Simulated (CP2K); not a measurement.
# A workflow on C3H5F2N (SMILES N=C(CF)CF), part 2 of 4

CP2K 2026.2. The steps go on from the part before.

## 3. The doublet anion: energy and forces at GFN2-xTB (run 2)

Input file molecule.inp:

```
&GLOBAL
   PROJECT_NAME molecule
   RUN_TYPE ENERGY_FORCE
   PRINT_LEVEL MEDIUM
&END GLOBAL
&FORCE_EVAL
   METHOD Quickstep
   &DFT
      CHARGE -1
      MULTIPLICITY 2
      UNRESTRICTED_KOHN_SHAM T
      &QS
         METHOD XTB
         EPS_DEFAULT 1.0E-10
         &XTB
            GFN_TYPE TBLITE
            &TBLITE
               METHOD GFN2
            &END TBLITE
            CHECK_ATOMIC_CHARGES F
         &END XTB
      &END QS
      &POISSON
         PERIODIC NONE
         POISSON_SOLVER ANALYTIC
      &END POISSON
      &SCF
         SCF_GUESS ATOMIC
         EPS_SCF 1.0E-06
         MAX_SCF 150
         ADDED_MOS 8
         &DIAGONALIZATION
            ALGORITHM STANDARD
         &END DIAGONALIZATION
         &MIXING
            METHOD DIRECT_P_MIXING
            ALPHA 0.4
         &END MIXING
         &SMEAR ON
            METHOD FERMI_DIRAC
            ELECTRONIC_TEMPERATURE [K] 300
         &END SMEAR
      &END SCF
      &PRINT
         &MOMENTS
            PERIODIC F
            REFERENCE COM
            MAX_MOMENT 1
         &END MOMENTS
         &MO ON
            ENERGIES T
            OCCUPATION_NUMBERS T
            NDIGITS 6
            &EACH
               QS_SCF 0
            &END EACH
            ADD_LAST NUMERIC
         &END MO
         &HIRSHFELD OFF
         &END HIRSHFELD
      &END PRINT
   &END DFT
   &SUBSYS
      &CELL
         ABC 15.6 15.4 14.7
         PERIODIC NONE
      &END CELL
      &COORD
         N      6.944330     8.614367     8.339988
         C      7.575578     7.882167     7.543179
         C      6.874145     6.683597     6.959936
         F      7.683058     5.992233     6.095908
         C      9.004524     8.064086     7.083520
         F      9.559533     9.172430     7.665765
         H      7.468939     9.407767     8.702636
         H      6.575579     5.993309     7.755198
         H      5.986027     6.996157     6.402012
         H      9.046349     8.201049     5.997364
         H      9.613973     7.198311     7.365070
      &END COORD
   &END SUBSYS
   &PRINT
      &FORCES ON
      &END FORCES
   &END PRINT
&END FORCE_EVAL
```

On the command line:

```sh
$ OMP_NUM_THREADS=1 cp2k.psmp -i molecule.inp -o molecule.out
```

The program printed, shortened:

```text
CP2K| version string:                                       CP2K version 2026.2
[...]
 GLOBAL| Method name                                                        CP2K
[...]
 GLOBAL| Run type                                                   ENERGY_FORCE
[...]
                             - Atoms:                                         11
[...]
                             - Spherical basis functions:                     29
[...]
 Number of electrons:                                                         19
[...]
  *** SCF run converged in    12 steps ***
[...]
  Fermi energy:                                                 0.04525470201699
[...]
 TB_DIPOLE| Moment [Debye]          0.89329143      -1.78807899      -1.67265594
 TB_DIPOLE| Derivative [a.u.]       0.00000000       0.00000000       0.00000000
[...]
 ENERGY| Total FORCE_EVAL ( QS ) energy [hartree]            -21.439364788728302
[...]
```

It took 0.22 s on 1 thread of Arm Neoverse V2, shared host.

(Continued in part 3 of 4.)
